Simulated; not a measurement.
input.yaml

```yaml
crystal:
  periodic: [false, false, false]
  atoms:
    - { symbol: "N", position_ang: [-1.37914, -0.878269, 0.616841] }
    - { symbol: C, position_ang: [-0.183001, -0.114119, 1.002351] }
    - { symbol: S, position_ang: [1.57343, -0.669354, 0.875007] }
    - { symbol: C, position_ang: [0.704313, 0.543439, -0.062029] }
    - { symbol: "N", position_ang: [0.287144, 0.251017, -1.459507] }
    - { symbol: F, position_ang: [1.098584, 1.842392, 0.144532] }
    - { symbol: H, position_ang: [-1.599499, -1.563625, 1.383332] }
    - { symbol: H, position_ang: [-1.106041, -1.426557, -0.213171] }
    - { symbol: H, position_ang: [-0.293908, 0.51049, 1.894571] }
    - { symbol: H, position_ang: [-0.295227, 1.051701, -1.792652] }
    - { symbol: H, position_ang: [1.200966, 0.366227, -2.004208] }
magnetization:
  spin_polarized: true
basis:
  gaussian: { orbitals: STO-3G }
hamiltonian:
  xc: pbe0
  dispersion: d4
md:
  timestep: 1.0
  n_steps: 85
  ensemble: nvt_nose_hoover
  temperature: 3000.0
  initial_velocities: maxwell_boltzmann
  seed: 697693
```

Run as:

```bash
$ dft run input.yaml --threads 1 --pin off --max-ram 2048MiB --backend cpu --events-out ev --progress --plain --runs-dir out
```

Hardware: 1 thread of Intel(R) Xeon(R) Platinum 8259CL CPU @ 2.50GHz (Skylake/Cascade Lake), with other jobs on the host.

**Question.** Roughly how long does this run take, and how much memory?

**Answer.** 9.3 min, with a peak of 0.17 GiB, for 86 ionic steps.
